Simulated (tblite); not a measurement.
**GFN1-xTB run of C2H5FS (SMILES CSCF)**

Aim: a geometry optimisation of C2H5FS. The job is set up through a Python script.

Program for the calculation: tblite 0.8.0.

16 further runs of the same task are left out: 16 set aside as unsound or not needed.

## 1. The system as given

C2H5FS: 9 atoms, total charge 0, spin state singlet. SMILES: `CSCF`. The coordinates come from a GFN2-xTB relaxation. This is one conformer, not always the lowest. The run starts from this shape.

Bond lengths: C1–S2 1.816 Å, S2–C3 1.810 Å, C3–F4 1.363 Å, C1–H5 1.087 Å, C1–H6 1.086 Å, C1–H7 1.085 Å, C3–H8 1.092 Å, C3–H9 1.094 Å. Some angles: C1–S2–C3 98.6°, S2–C3–F4 111.9°, S2–C1–H5 109.5°, S2–C1–H6 109.1°, S2–C1–H7 106.8°, S2–C3–H8 107.6°, S2–C3–H9 110.0°, F4–C3–H8 108.1°, F4–C3–H9 107.5°, H5–C1–H6 111.1°.

## 2. A geometry optimisation at GFN1-xTB

geom.xyz reads:

```xyz
9

C     -0.630630     1.050980     0.638120
S      0.047010     0.683560    -1.006620
C      0.578230    -1.019960    -0.704800
F      1.623430    -1.079860     0.168170
H     -1.472340     0.393490     0.838490
H      0.151090     0.923070     1.381330
H     -0.960080     2.084440     0.617040
H      0.907570    -1.437660    -1.658390
H     -0.244280    -1.598060    -0.273340
```

xtb_job.py reads:

```python
"""GFN1-xTB geometry optimisation"""
import json
import numpy as np
from tblite.interface import Calculator
from tblite.interface import symbols_to_numbers
from scipy.optimize import minimize

symbols = list(map(str, np.loadtxt("geom.xyz", skiprows=2, usecols=0, dtype=str, ndmin=1)))
numbers = np.array(symbols_to_numbers(symbols))
positions = np.loadtxt("geom.xyz", skiprows=2, usecols=(1, 2, 3), ndmin=2) / 0.529177210903

tb = Calculator("GFN1-xTB", numbers, positions, charge=0, uhf=0)
tb.set("verbosity", 0)
tb.set("accuracy", 0.01)
last, frames, energies, grads = [None], [], [], []

def fun(x):
    tb.update(x.reshape(-1, 3))
    last[0] = tb.singlepoint(last[0])
    return float(last[0].get('energy')), last[0].get('gradient').ravel()

def show(x):
    e, g = fun(x)
    frames.append(x.reshape(-1, 3).tolist())
    energies.append(e)
    grads.append(g.reshape(-1, 3).tolist())
    print(f"{len(energies) - 1:4d} {e:16.9f} {np.abs(g).max():12.3e} {np.linalg.norm(g):12.3e}")

print("step      energy/Eh       max grad     grad norm")
show(positions.ravel())
opt = minimize(fun, positions.ravel(), jac=True, method="BFGS", callback=show, options={"gtol": 3e-05, "maxiter": 500})
print("converged:", opt.success, "-", opt.message)
fun(opt.x)
result = last[0]
final = opt.x.reshape(-1, 3)
print("final geometry (angstrom)")
for s, p in zip(symbols, final * 0.529177210903):
    print(f"{s:<2} {p[0]:12.6f} {p[1]:12.6f} {p[2]:12.6f}")
print(f"total energy: {result.get('energy') * 27.211386:.8f} eV")
eps = np.atleast_2d(result.get("orbital-energies")) * 27.211386
occ = np.atleast_2d(result.get("orbital-occupations"))
filled = occ.sum(axis=0) if eps.shape[0] == 1 else occ[0]
homo = np.nonzero(filled > 0.5)[0].max()
print("  MO   occupation   energy/eV")
for i in range(max(0, homo - 4), min(eps.shape[1], homo + 5)):
    print(f"{i + 1:4d} {filled[i]:10.4f} {eps[0, i]:12.4f}")
mu = result.get("dipole") * 2.541746
print(f"|mu|: {np.linalg.norm(mu):.4f} D, components " + " ".join(f"{c:.4f}" for c in mu))
q = result.get("charges")
print("Charges:", " ".join(f"{s}{i + 1}={c:+.4f}" for i, (s, c) in enumerate(zip(symbols, q))))
out = {k: np.asarray(result.get(k)).tolist() for k in ("energy", "gradient", "charges", "dipole", "orbital-energies", "orbital-occupations")}
out.update(symbols=symbols, positions=(positions * 0.529177210903).tolist(), final=final.tolist(), frames=frames, step_energies=energies, grads=grads, success=bool(opt.success))
json.dump(out, open("results.json", "w"))
```

Launch:

```
$ python xtb_job.py
```

Output:

```text
step      energy/Eh       max grad     grad norm
   0    -15.754415094    7.469e-03    1.412e-02
   1    -15.754576791    4.144e-03    9.184e-03
   2    -15.754722135    1.795e-03    5.780e-03
   3    -15.754758211    2.058e-03    5.247e-03
   4    -15.754810580    1.554e-03    3.365e-03
   5    -15.754831921    1.182e-03    2.375e-03
   6    -15.754838722    1.050e-03    2.151e-03
   7    -15.754848873    7.902e-04    1.876e-03
   8    -15.754856489    1.135e-03    1.771e-03
   9    -15.754860905    9.460e-04    1.576e-03
  10    -15.754865214    4.864e-04    1.259e-03
  11    -15.754867639    4.147e-04    1.044e-03
  12    -15.754869486    4.124e-04    9.914e-04
  13    -15.754871352    3.915e-04    1.092e-03
  14    -15.754873976    5.421e-04    1.251e-03
  15    -15.754876928    6.127e-04    1.248e-03
  16    -15.754879411    4.618e-04    1.082e-03
  17    -15.754881351    4.079e-04    1.046e-03
  18    -15.754883624    4.544e-04    1.219e-03
  19    -15.754886875    6.002e-04    1.431e-03
  20    -15.754890365    5.511e-04    1.294e-03
  21    -15.754892504    3.037e-04    7.916e-04
  22    -15.754893292    2.243e-04    5.131e-04
  23    -15.754893695    1.980e-04    4.785e-04
  24    -15.754894132    2.033e-04    4.489e-04
  25    -15.754894445    1.365e-04    3.004e-04
  26    -15.754894553    5.531e-05    1.361e-04
  27    -15.754894576    3.799e-05    9.434e-05
  28    -15.754894590    3.451e-05    9.593e-05
  29    -15.754894613    4.206e-05    1.127e-04
  30    -15.754894647    6.558e-05    1.381e-04
  31    -15.754894684    7.400e-05    1.511e-04
  32    -15.754894725    6.050e-05    1.531e-04
  33    -15.754894771    6.288e-05    1.598e-04
  34    -15.754894826    7.889e-05    1.825e-04
  35    -15.754894898    8.773e-05    2.185e-04
  36    -15.754894997    1.085e-04    2.565e-04
  37    -15.754895127    1.105e-04    2.821e-04
  38    -15.754895279    1.141e-04    2.875e-04
  39    -15.754895437    1.223e-04    2.893e-04
  40    -15.754895603    1.305e-04    3.160e-04
  41    -15.754895817    1.675e-04    3.726e-04
  42    -15.754896123    1.908e-04    4.246e-04
  43    -15.754896458    1.625e-04    3.806e-04
  44    -15.754896655    8.346e-05    2.194e-04
  45    -15.754896715    4.461e-05    9.103e-05
  46    -15.754896726    2.799e-05    6.330e-05
converged: True - Optimization terminated successfully.
final geometry (angstrom)
C     -0.629274     1.049871     0.634718
S      0.042436     0.668103    -1.004603
C      0.569369    -1.019064    -0.713369
F      1.621508    -1.063032     0.161400
H     -1.492898     0.426903     0.864465
H      0.130415     0.919312     1.403066
H     -0.935288     2.092859     0.604869
H      0.915493    -1.431940    -1.664728
H     -0.221761    -1.643013    -0.285818
total energy: -428.71257621 eV
  MO   occupation   energy/eV
   9     2.0000     -14.4096
  10     2.0000     -13.8980
  11     2.0000     -13.2113
  12     2.0000     -12.8837
  13     2.0000     -11.1497
  14     0.0000      -5.4893
  15     0.0000      -4.5067
  16     0.0000      -3.0963
  17     0.0000      -3.0397
|mu|: 1.8999 D, components -1.8509 -0.4134 -0.1138
Charges: C1=-0.0180 S2=-0.1248 C3=+0.2502 F4=-0.2853 H5=+0.0276 H6=+0.0419 H7=+0.0406 H8=+0.0381 H9=+0.0297
```

Run time: 0.9 s. Hardware: 1 thread of Intel Xeon at 2.70GHz, shared host; peak memory 0.085 GiB.

The path in brief:

| step | energy from the first frame kept (eV) | largest force (eV/Å) |
| --- | --- | --- |
| 0 | 0.0000 | 0.5068 |
| 2 | -0.0084 | 0.1413 |
| 4 | -0.0108 | 0.0890 |
| 6 | -0.0115 | 0.0579 |
| 8 | -0.0120 | 0.0621 |
| 10 | -0.0122 | 0.0316 |
| 12 | -0.0124 | 0.0258 |
| 14 | -0.0125 | 0.0351 |
| 16 | -0.0126 | 0.0248 |
| 18 | -0.0127 | 0.0308 |
| 20 | -0.0129 | 0.0355 |
| 22 | -0.0130 | 0.0127 |
| 24 | -0.0130 | 0.0139 |
| 26 | -0.0130 | 0.0034 |
| 28 | -0.0130 | 0.0023 |
| 30 | -0.0130 | 0.0040 |
| 32 | -0.0131 | 0.0040 |
| 34 | -0.0131 | 0.0052 |
| 36 | -0.0131 | 0.0063 |
| 38 | -0.0131 | 0.0076 |
| 40 | -0.0131 | 0.0080 |
| 42 | -0.0131 | 0.0109 |
| 44 | -0.0131 | 0.0052 |
| 46 | -0.0131 | 0.0016 |

After the run. Bond lengths: C1–S2 1.812 Å, S2–C3 1.791 Å, C3–F4 1.369 Å, C1–H5 1.089 Å, C1–H6 1.088 Å, C1–H7 1.087 Å, C3–H8 1.093 Å, C3–H9 1.095 Å. Some angles: C1–S2–C3 99.2°, S2–C3–F4 111.1°, S2–C1–H5 111.4°, S2–C1–H6 110.8°, S2–C1–H7 106.4°, S2–C3–H8 107.9°, S2–C3–H9 112.8°, F4–C3–H8 107.5°, F4–C3–H9 106.7°, H5–C1–H6 109.6°.

## 3. Summary of results

Level: GFN1-xTB.

| quantity | value |
| --- | --- |
| total energy at the end | -15.75490 Eh |
| dipole moment | 1.90 D |
| HOMO energy | -11.15 eV |
| LUMO energy | -5.49 eV |
| HOMO–LUMO gap | 5.66 eV |

**Reading.** At the final geometry: Bond lengths: C1–S2 1.812 Å, S2–C3 1.791 Å, C3–F4 1.369 Å, C1–H5 1.089 Å, C1–H6 1.088 Å, C1–H7 1.087 Å, C3–H8 1.093 Å, C3–H9 1.095 Å. Some angles: C1–S2–C3 99.2°, S2–C3–F4 111.1°, S2–C1–H5 111.4°, S2–C1–H6 110.8°, S2–C1–H7 106.4°, S2–C3–H8 107.9°, S2–C3–H9 112.8°, F4–C3–H8 107.5°, F4–C3–H9 106.7°, H5–C1–H6 109.6°. The optimisation took 46 steps and changed the energy by -0.013 eV. Mulliken charges run from -0.29 on F4 to +0.25 on C3.
